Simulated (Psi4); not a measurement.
# OH− (hydroxide) at UMP2/3-21G (density fitting for correlation, ddPCM acetonitrile), part 2 of 2

Psi4 1.11. Earlier steps stand in the parts before.

### Step 3. The distorted shape

Input file job.py:

```python
import psi4

psi4.set_memory('1600 MB')
psi4.set_num_threads(1)
psi4.core.set_output_file('output.dat', False)

m = psi4.geometry("""
-1 1
O      0.329445    -0.105442     0.170003
H     -0.411800     0.131800    -0.212500
symmetry c1
""")

options = {'reference': 'uhf', 'scf_type': 'direct', 'freeze_core': True, 'mp2_type': 'df', 'guess_mix': True, 'ddx': True, 'ddx_model': 'pcm', 'ddx_solvent': 'acetonitrile', 'ddx_radii_set': 'bondi'}
psi4.set_options(options)

e = psi4.energy('mp2/3-21G', molecule=m)
print('E =', round(e, 9))
```

On the command line:

```console
$ python job.py
```

output.dat:

```text
PCM or DDX continuum solvation does not make use of molecular symmetry: further calculations in C1 point group.

   => Loading Basis Set <=

    Name: 3-21G
    Role: ORBITAL
    Keyword: BASIS

         ---------------------------------------------------------
                                   SCF
                              UHF Reference
                        1 Threads,   1525 MiB Core
         ---------------------------------------------------------

  ==> Geometry <==

    Molecular point group: c1
    Full point group: C_inf_v

    Geometry (in Angstrom), charge = -1, multiplicity = 1:

       Center              X                  Y                   Z               Mass
    ------------   -----------------  -----------------  -----------------  -----------------
         O            0.000000000000    -0.000000000000     0.051402670808    15.994914619570
         H           -0.000000000000     0.000000000000    -0.815797687586     1.007825032230

  Running in c1 symmetry.

  Rotational constants: A = ************  B =     23.64337  C =     23.64337 [cm^-1]
  Rotational constants: A = ************  B = 708810.49547  C = 708810.49547 [MHz]
  Nuclear repulsion =    4.881706568020730

  Charge       = -1
  Multiplicity = 1
  Electrons    = 10
  Nalpha       = 5
  Nbeta        = 5

  ==> Algorithm <==

  SCF Algorithm Type is DIRECT.
  DIIS enabled.
  MOM disabled.
  Fractional occupation disabled.
  Guess Type is SAD.
  Energy threshold   = 1.00e-08
  Density threshold  = 1.00e-08
  Integral threshold = 1.00e-12

  ==> Primary Basis <==

  Basis Set: 3-21G
    Blend: 3-21G
    Number of shells: 7
    Number of basis functions: 11
    Number of Cartesian functions: 11
    Spherical Harmonics?: false
    Max angular momentum: 1

   => Loading Basis Set <=

    Name: (3-21G AUX)
    Role: JKFIT
    Keyword: DF_BASIS_SCF

  +----------------------------------------------------------------+
  |                                                                |
  |                        888      888 Y8b    d8Y                 |
  |                        888      888  Y8b  d8Y                  |
  |                        888      888   Y8888Y                   |
  |                    .d88888  .d88888    Y88Y                    |
  |                   d88  888 d88  888    d88b                    |
  |                   888  888 888  888   d8888b                   |
  |                   Y88b 888 Y88b 888  d8Y  Y8b                  |
  |                     Y88888   Y88888 d8Y    Y8b                 |
  |                                                                |
  |                              |
  |                         Version: 0.7.0                         |
  |                                                                |
  +----------------------------------------------------------------+
    enable_fmm              = True
    eta                     = 0.1
    fmm_local_lmax          = 6
    fmm_multipole_lmax      = 9
    incore                  = False
    jacobi_n_diis           = 20
    lmax                    = 9
    logfile                 =
    maxiter                 = 100
    n_lebedev               = 302
    n_proc                  = 1
    shift                   = 0.0
    solvent_kappa           = 0.0
    solvent_epsilon         = 35.688
    solvent_epsilon_optical = 1.806
    tol                     = 1e-08

    DDX numerical integration setup:

    dft_block_scheme     = ATOMIC
    dft_nuclear_scheme   = BECKE
    dft_pruning_scheme   = ROBUST
    dft_radial_points    = 35
    dft_radial_scheme    = BECKE
    dft_spherical_points = 110

    Cavity sphere setup (in Angstrom):

    Charge       X            Y            Z          Radius
    ------   ----------   ----------   ----------   ----------
      8.00     0.000000    -0.000000     0.051403     1.824000
      1.00    -0.000000     0.000000    -0.815798     1.440000

    Cavity sphere setup (in Bohr):

    Charge       X            Y            Z          Radius
    ------   ----------   ----------   ----------   ----------
      8.00     0.000000    -0.000000     0.097137     3.446860
      1.00    -0.000000     0.000000    -1.541634     2.721206

  Starting with a DF guess...

  ==> Integral Setup <==

  DFHelper Memory: AOs need 0.000 GiB; user supplied 1.118 GiB.
  SCF_SUBTYPE=INCORE selected. In-core MEM_DF algorithm will be used.
  Using in-core AOs.

  ==> MemDFJK: Density-Fitted J/K Matrices <==

    J tasked:                   Yes
    K tasked:                   Yes
    wK tasked:                   No
    Memory [MiB]:              1144
    Algorithm:                 Core
    Schwarz Cutoff:           1E-12
    Mask sparsity (%):       0.0000
    Fitting Condition:        1E-10

   => Auxiliary Basis Set <=

  Basis Set: (3-21G AUX)
    Blend: DEF2-UNIVERSAL-JKFIT
    Number of shells: 31
    Number of basis functions: 113
    Number of Cartesian functions: 113
    Spherical Harmonics?: false
    Max angular momentum: 4

  Minimum eigenvalue in the overlap matrix is 1.0709556381E-01.
  Reciprocal condition number of the overlap matrix is 3.8396071184E-02.
    Using symmetric orthogonalization.

  ==> Pre-Iterations <==

  SCF Guess: Superposition of Atomic Densities via on-the-fly atomic UHF (no occupation information).

   -------------------------
    Irrep   Nso     Nmo
   -------------------------
     A         11      11
   -------------------------
    Total      11      11
   -------------------------

  ==> Iterations <==

                           Total Energy        Delta E     RMS |[F,P]|

   @DF-UHF iter SAD:   -74.34672870170651   -7.43467e+01   0.00000e+00
  Mixing beta HOMO/LUMO orbitals (5,6)
   @DF-UHF iter   1:   -74.86823122623886   -5.21503e-01   5.61203e-02 DIIS/ADIIS
   @DF-UHF iter   2:   -74.59740716078167    2.70824e-01   6.10649e-02 DIIS/ADIIS
   @DF-UHF iter   3:   -74.85606770678879   -2.58661e-01   4.43696e-02 DIIS/ADIIS
   @DF-UHF iter   4:   -74.94849032677679   -9.24226e-02   1.00932e-02 DIIS/ADIIS
   @DF-UHF iter   5:   -74.97586945634333   -2.73791e-02   5.94226e-03 DIIS/ADIIS
   @DF-UHF iter   6:   -74.98901594212620   -1.31465e-02   2.38443e-03 DIIS/ADIIS
   @DF-UHF iter   7:   -74.99080957621085   -1.79363e-03   3.48203e-04 DIIS/ADIIS
   @DF-UHF iter   8:   -74.99084675318528   -3.71770e-05   9.52989e-05 DIIS
   @DF-UHF iter   9:   -74.99084817595069   -1.42277e-06   3.82438e-05 DIIS
   @DF-UHF iter  10:   -74.99084823280405   -5.68534e-08   4.26182e-06 DIIS
   @DF-UHF iter  11:   -74.99084823547877   -2.67471e-09   5.74917e-07 DIIS
   @DF-UHF iter  12:   -74.99084823546815    1.06155e-11   4.57393e-08 DIIS
   @DF-UHF iter  13:   -74.99084823548031   -1.21645e-11   2.25206e-08 DIIS
   @DF-UHF iter  14:   -74.99084823547986    4.54747e-13   2.80823e-09 DIIS

  DF guess converged.

  ==> DirectJK: Integral-Direct J/K Matrices <==

    J tasked:                  Yes
    K tasked:                  Yes
    wK tasked:                  No
    Integrals threads:           1
    Screening Type:           CSAM
    Screening Cutoff:        1E-12
    Incremental Fock:           No

   @UHF iter  15:   -74.99092175062189   -7.49909e+01   5.89890e-06 DIIS
   @UHF iter  16:   -74.99092175143930   -8.17408e-10   1.91060e-06 DIIS
   @UHF iter  17:   -74.99092175159086   -1.51559e-10   3.09066e-07 DIIS
   @UHF iter  18:   -74.99092175159574   -4.87432e-12   4.54008e-08 DIIS
   @UHF iter  19:   -74.99092175159593   -1.98952e-13   1.32581e-08 DIIS
   @UHF iter  20:   -74.99092175162164   -2.57074e-11   7.80284e-10 DIIS
  Energy and wave function converged.

  ==> Post-Iterations <==

   @Spin Contamination Metric:  -3.552713679E-15
   @S^2 Expected:                0.000000000E+00
   @S^2 Observed:               -3.552713679E-15
   @S   Expected:                0.000000000E+00
   @S   Observed:                0.000000000E+00

    Orbital Energies [Eh]
    ---------------------

    Alpha Occupied:

       1A    -20.123925     2A     -1.063492     3A     -0.388294
       4A     -0.240014     5A     -0.240014

    Alpha Virtual:

       6A      0.436258     7A      1.514568     8A      2.011037
       9A      2.011037    10A      2.100419    11A      3.176773

    Beta Occupied:

       1A    -20.123925     2A     -1.063492     3A     -0.388294
       4A     -0.240014     5A     -0.240014

    Beta Virtual:

       6A      0.436258     7A      1.514568     8A      2.011037
       9A      2.011037    10A      2.100419    11A      3.176773

    Final Occupation by Irrep:
              A
    DOCC [     5 ]
    SOCC [     0 ]
    NA   [     5 ]
    NB   [     5 ]

  @UHF Final Energy:   -74.99092175162164

   => Energetics <=

    Nuclear Repulsion Energy =              4.8817065680207303
    One-Electron Energy =                -118.1286424198437146
    Two-Electron Energy =                  38.4010306599579465
    DD Solvation Energy =                 -0.1450165597566194
    Total Energy =                        -74.9909217516216415

  UHF NO Occupations:
  HONO-2 :    3  A 2.0000000
  HONO-1 :    4  A 2.0000000
  HONO-0 :    5  A 2.0000000
  LUNO+0 :    6  A 0.0000000
  LUNO+1 :    7  A 0.0000000
  LUNO+2 :    8  A 0.0000000
  LUNO+3 :    9  A -0.0000000

Computation Completed

Properties will be evaluated at   0.000000,   0.000000,   0.000000 [a0]

Properties computed using the SCF density matrix

 Multipole Moments:

 ------------------------------------------------------------------------------------
     Multipole            Electronic (a.u.)      Nuclear  (a.u.)        Total (a.u.)
 ------------------------------------------------------------------------------------

 L = 1.  Multiply by 2.5417464519 to convert [e a0] to [Debye]
 Dipole X            :         -0.0000000           -0.0000000           -0.0000000
 Dipole Y            :          0.0000000            0.0000000            0.0000000
 Dipole Z            :          0.1271476           -0.7645384           -0.6373908
 Magnitude           :                                                    0.6373908

 ------------------------------------------------------------------------------------

	total time  =          2 seconds =       0.03 minutes

  //>>>>>>>>>>>>>>>>>>>>>>>>>>>>>>>>>>>//
  //               DFMP2               //
  //<<<<<<<<<<<<<<<<<<<<<<<<<<<<<<<<<<<//

   => Loading Basis Set <=

    Name: (3-21G AUX)
    Role: RIFIT
    Keyword: DF_BASIS_MP2

	 --------------------------------------------------------
	                          DF-MP2
	      2nd-Order Density-Fitted Moller-Plesset Theory
	              UMP2 Wavefunction,   1 Threads

	 --------------------------------------------------------

	 --------------------------------------------------------
	                 NBF =    11, NAUX =    62
	 --------------------------------------------------------
	   CLASS    FOCC     OCC    AOCC    AVIR     VIR    FVIR
	   ALPHA       1       5       4       6       6       0
	    BETA       1       5       4       6       6       0
	 --------------------------------------------------------

	-----------------------------------------------------------
	 ==================> DF-MP2 Energies <====================
	-----------------------------------------------------------
	 Reference Energy          =     -74.9909217516216415 [Eh]
	 Singles Energy            =      -0.0000000000000000 [Eh]
	 Same-Spin Energy          =      -0.0252328738881478 [Eh]
	 Opposite-Spin Energy      =      -0.0800256390785391 [Eh]
	 Correlation Energy        =      -0.1052585129666869 [Eh]
	 Total Energy              =     -75.0961802645883267 [Eh]
	-----------------------------------------------------------
	 ================> DF-SCS-MP2 Energies <==================
	-----------------------------------------------------------
	 SCS Same-Spin Scale       =       0.3333333333333333 [-]
	 SCS Opposite-Spin Scale   =       1.2000000000000000 [-]
	 SCS Same-Spin Energy      =      -0.0084109579627159 [Eh]
	 SCS Opposite-Spin Energy  =      -0.0960307668942469 [Eh]
	 SCS Correlation Energy    =      -0.1044417248569628 [Eh]
	 SCS Total Energy          =     -75.0953634764786102 [Eh]
	-----------------------------------------------------------

	total time  =          0 seconds =       0.00 minutes
```

On the terminal:

```text
E = -75.096180265
```

Wall time 2.8 s (1 thread of INTEL XEON PLATINUM 8581C at 2.10GHz (Emerald Rapids), shared host); peak memory 0.19 GiB.

### Step 4. Summary of results

This closing draws on all 2 parts.

Level: UMP2/3-21G (density fitting for correlation, ddPCM acetonitrile), 1 core orbital frozen.

| quantity | value |
| --- | --- |
| first shape: total energy | -75.11600 Eh |
| first shape: HOMO energy (Hartree–Fock orbitals) | -6.77 eV |
| first shape: LUMO energy (Hartree–Fock orbitals) | 11.40 eV |
| first shape: HOMO–LUMO gap (to an unbound level, set by the basis) | 18.17 eV |
| first shape: correlation energy (1 core orbital frozen) | -108.1 mEh |
| first shape: solvent term in the energy | -375.5 kJ/mol |
| distorted shape: total energy | -75.09618 Eh |
| distorted shape: HOMO energy (Hartree–Fock orbitals) | -6.53 eV |
| distorted shape: LUMO energy (Hartree–Fock orbitals) | 11.87 eV |
| distorted shape: HOMO–LUMO gap (to an unbound level, set by the basis) | 18.40 eV |
| distorted shape: correlation energy (1 core orbital frozen) | -105.3 mEh |
| distorted shape: solvent term in the energy | -380.7 kJ/mol |
| energy change with the O1–H2 bond shortened from 0.964 to 0.867 Å | 0.539 eV |

**Reading.** With the O1–H2 bond shortened from 0.964 to 0.867 Å the energy rises by 0.54 eV (12.4 kcal/mol). The first shape isn't relaxed at this level, so the change isn't measured from a minimum.
